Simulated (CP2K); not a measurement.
# BH2O (SMILES [BH]O) at UB3LYP/6-31G(d) (spherical functions)

What is the vertical ionisation energy of BH2O at UB3LYP/6-31G* (spherical functions)? 

The calculation is run with CP2K 2026.2.

5 further runs of the same task are left out: 1 that didn't finish, 4 set aside as unsound or not needed.

**1. The molecule**

BH2O: 4 atoms, total charge 0, spin state doublet. SMILES: `[BH]O`. Geometry: relaxed at PBE0-D4/def2-TZVP.

Bond lengths: B1–O2 1.333 Å, B1–H3 1.201 Å, O2–H4 0.961 Å. Angles: B1–O2–H4 114.6°, O2–B1–H3 121.0°.

**2. The energy at UB3LYP/6-31G(d) (spherical functions)**

Contents of molecule.xyz:

```xyz
4

B     -0.006100    -0.485500     0.388300
O      0.119700     0.544500    -0.448600
H     -1.064200    -1.032400     0.540300
H      1.006100     0.913200    -0.500300
```

Contents of gas.inp:

```
&global
  project_name gas
  run_type ENERGY
  print_level MEDIUM
&end global
&force_eval
  method QUICKSTEP
  &dft
    basis_set_file_name ./6_31gs.basis
    potential_file_name POTENTIAL
    multiplicity 2
    uks T
    &qs
      method GAPW
      eps_default 1.0E-10
    &end qs
    &mgrid
      cutoff 280
      rel_cutoff 50
      ngrids 4
    &end mgrid
    &poisson
      periodic NONE
      poisson_solver MULTIPOLE
    &end poisson
    &scf
      scf_guess ATOMIC
      eps_scf 1.0E-06
      max_scf 30
      &ot
        minimizer DIIS
        preconditioner FULL_ALL
      &end ot
      &outer_scf
        eps_scf 1.0E-06
        max_scf 10
      &end outer_scf
    &end scf
    &xc
      &xc_functional
        &hyb_gga_xc_b3lyp
        &end hyb_gga_xc_b3lyp
      &end xc_functional
      &hf
        fraction 0.2
        &screening
          eps_schwarz 1.0E-10
        &end screening
        &memory
          max_memory 1050
        &end memory
      &end hf
    &end xc
    &print
      &moments
        periodic F
        reference COM
        max_moment 1
      &end moments
      &mo_cubes
        nlumo 5
        nhomo -1
        write_cube F
      &end mo_cubes
      &lowdin ON
      &end lowdin
      &hirshfeld OFF
      &end hirshfeld
    &end print
  &end dft
  &subsys
    &cell
      abc 9.1 8.9 8
      periodic NONE
    &end cell
    &topology
      coord_file_name molecule.xyz
      coord_file_format XYZ
      &center_coordinates
      &end center_coordinates
    &end topology
    &kind B
      basis_set 6-31Gs
      potential ALL
      lebedev_grid 194
      radial_grid 100
    &end kind
    &kind O
      basis_set 6-31Gs
      potential ALL
      lebedev_grid 194
      radial_grid 100
    &end kind
    &kind H
      basis_set 6-31Gs
      potential ALL
      lebedev_grid 194
      radial_grid 100
    &end kind
  &end subsys
&end force_eval
```

Run with:

```bash
$ OMP_NUM_THREADS=1 cp2k.psmp -i gas.inp > gas.out 2>&1
```

Log:

```text
CP2K| version string:                                       CP2K version 2026.2
[...]
 GLOBAL| Method name                                                        CP2K
[...]
 GLOBAL| Run type                                                         ENERGY
[...]
 DFT| Spin unrestricted (spin-polarized) Kohn-Sham calculation               UKS
 DFT| Multiplicity                                                             2
[...]
 DFT| Charge                                                                   0
[...]
 FUNCTIONAL| HYB_GGA_XC_B3LYP:
[...]
 QS| Method:                                                                GAPW
[...]
 QS| Density cutoff [a.u.]:                                                140.0
[...]
 QS| Relative density cutoff [a.u.]:                                        25.0
[...]
                             - Atoms:                                          4
[...]
                             - Spherical basis functions:                     32
[...]
 Number of electrons:                                                          8
[...]
     1 OT DIIS     0.15E+00    2.1     0.16701027       -97.7030766332 -9.77E+01
[...]
     6 OT DIIS     0.15E+00    1.4     0.00000071      -101.2285814571 -6.58E-10
  *** SCF run converged in     6 steps ***
[...]
  Overlap energy of the core charge distribution:               0.00001186001282
  Self energy of the core charge distribution:                -91.98340595441424
  Core Hamiltonian energy:                                    -11.81397886313048
  Hartree energy:                                              29.56763766781404
  Exchange-correlation energy:                                 -4.44303098248551
  Hartree-Fock Exchange energy:                                -2.56823054387257
[...]
                     Mulliken Population Analysis
 #  Atom  Element  Kind  Atomic population (alpha,beta) Net charge  Spin moment
       1     B        1         2.913746     2.001030     0.085225     0.912716
       2     O        2         4.253904     4.230315    -0.484220     0.023589
       3     H        3         0.547098     0.484978    -0.032076     0.062120
       4     H        3         0.285252     0.283677     0.431071     0.001575
 # Total charge and spin        8.000000     7.000000     0.000000     1.000000
[...]
  Dipole moment [Debye]
    X=  0.1338949E+01 Y=  0.8955928E+00 Z= -0.3639574E+00  Total=      1.6514651
[...]
 HOMO - LUMO gap [eV] :    9.465861
 ENERGY| Total FORCE_EVAL ( QS ) energy [hartree]           -101.228581457138830
[...]
```

Run time: 53 s. Hardware: 1 thread of Arm Neoverse V1, shared host; peak memory 0.49 GiB.

**3. The singlet cation at the same level**

molecule.xyz is that of step 2.

Contents of mol.inp:

```
&GLOBAL
   PROJECT mol
   RUN_TYPE ENERGY
   PRINT_LEVEL MEDIUM
&END GLOBAL

&FORCE_EVAL
   METHOD QS
   &DFT
      BASIS_SET_FILE_NAME ./6_31gs.basis
      POTENTIAL_FILE_NAME POTENTIAL
      CHARGE 1
      &QS
         METHOD GAPW
         EPS_DEFAULT 1.0E-10
      &END QS
      &MGRID
         CUTOFF 280
         REL_CUTOFF 50
         NGRIDS 4
      &END MGRID
      &POISSON
         PERIODIC NONE
         POISSON_SOLVER MULTIPOLE
      &END POISSON
      &SCF
         SCF_GUESS ATOMIC
         EPS_SCF 1.0E-07
         MAX_SCF 100
         ADDED_MOS 10
         &DIAGONALIZATION
            ALGORITHM STANDARD
         &END DIAGONALIZATION
         &MIXING
            METHOD DIRECT_P_MIXING
            ALPHA 0.4
         &END MIXING
      &END SCF
      &XC
         &XC_FUNCTIONAL
            &HYB_GGA_XC_B3LYP
            &END HYB_GGA_XC_B3LYP
         &END XC_FUNCTIONAL
         &HF
            FRACTION 0.2
            &SCREENING
               EPS_SCHWARZ 1.0E-10
            &END SCREENING
            &MEMORY
               MAX_MEMORY 1050
            &END MEMORY
         &END HF
      &END XC
      &PRINT
         &MOMENTS
            PERIODIC F
            REFERENCE COM
            MAX_MOMENT 1
         &END MOMENTS
         &MO ON
            ENERGIES T
            OCCUPATION_NUMBERS T
            NDIGITS 6
            &EACH
               QS_SCF 0
            &END EACH
            ADD_LAST NUMERIC
         &END MO
         &LOWDIN ON
         &END LOWDIN
         &HIRSHFELD OFF
         &END HIRSHFELD
      &END PRINT
   &END DFT
   &SUBSYS
      &CELL
         ABC 9.1 8.9 8
         PERIODIC NONE
      &END CELL
      &TOPOLOGY
         COORD_FILE_NAME molecule.xyz
         COORD_FILE_FORMAT XYZ
         &CENTER_COORDINATES
         &END CENTER_COORDINATES
      &END TOPOLOGY
      &KIND B
         BASIS_SET 6-31Gs
         POTENTIAL ALL
         LEBEDEV_GRID 194
         RADIAL_GRID 100
      &END KIND
      &KIND O
         BASIS_SET 6-31Gs
         POTENTIAL ALL
         LEBEDEV_GRID 194
         RADIAL_GRID 100
      &END KIND
      &KIND H
         BASIS_SET 6-31Gs
         POTENTIAL ALL
         LEBEDEV_GRID 194
         RADIAL_GRID 100
      &END KIND
   &END SUBSYS
&END FORCE_EVAL
```

Run with:

```bash
$ OMP_NUM_THREADS=1 cp2k.psmp -i mol.inp > mol.out 2>&1
```

Log:

```text
CP2K| version string:                                       CP2K version 2026.2
[...]
 GLOBAL| Method name                                                        CP2K
[...]
 GLOBAL| Run type                                                         ENERGY
[...]
 DFT| Spin restricted Kohn-Sham (RKS) calculation                            RKS
 DFT| Multiplicity                                                             1
[...]
 DFT| Charge                                                                   1
[...]
 FUNCTIONAL| HYB_GGA_XC_B3LYP:
[...]
 QS| Method:                                                                GAPW
[...]
 QS| Density cutoff [a.u.]:                                                140.0
[...]
 QS| Relative density cutoff [a.u.]:                                        25.0
[...]
                             - Atoms:                                          4
[...]
                             - Spherical basis functions:                     32
[...]
 Number of electrons:                                                         14
[...]
     1 P_Mix/Diag. 0.40E+00    1.5     0.71755171       -97.1126317712 -9.71E+01
[...]
    14 DIIS/Diag.  0.92E-07    0.8     0.00000004      -100.9238290074  1.09E-12
  *** SCF run converged in    14 steps ***
[...]
  Overlap energy of the core charge distribution:               0.00001186001282
  Self energy of the core charge distribution:                -91.98340595441424
  Core Hamiltonian energy:                                    -12.33538677368718
  Hartree energy:                                              30.08322637797014
  Exchange-correlation energy:                                 -4.15901894510193
  Hartree-Fock Exchange energy:                                -2.49680729617010
[...]
                     Mulliken Population Analysis
 #  Atom  Element  Kind  Atomic population                           Net charge
       1     B        1          4.394862                              0.605138
       2     O        2          8.337681                             -0.337681
       3     H        3          0.787001                              0.212999
       4     H        3          0.480456                              0.519544
 # Total charge                             14.000000                  1.000000
[...]
  Dipole moment [Debye]
    X=  0.1717544E+01 Y= -0.1593556E+01 Z=  0.1863103E+01  Total=      2.9934147
 ENERGY| Total FORCE_EVAL ( QS ) energy [hartree]           -100.923829007368326
[...]
```

Run time: 12 s. Hardware: 1 thread of Arm Neoverse V1, shared host; peak memory 0.41 GiB.

**4. Results**

Level: UB3LYP/6-31G* (spherical functions).

| quantity | value |
| --- | --- |
| doublet BH2O: total energy | -101.22858 Eh |
| doublet BH2O: dipole moment | 1.65 D |
| doublet BH2O: HOMO energy (highest over α and β) | -4.92 eV |
| doublet BH2O: LUMO energy (lowest over α and β) | -0.81 eV |
| doublet BH2O: ⟨S²⟩ | 0.751 |
| singlet cation: total energy | -100.92383 Eh |
| singlet cation: HOMO energy | -18.89 eV |
| singlet cation: LUMO energy | -11.43 eV |
| singlet cation: HOMO–LUMO gap | 7.47 eV |
| vertical ionisation energy (to the singlet cation) | 8.293 eV |

The vertical ionisation energy comes to 8.29 eV (191 kcal/mol). Only the singlet of the ionised species was computed; a triplet could lie lower.
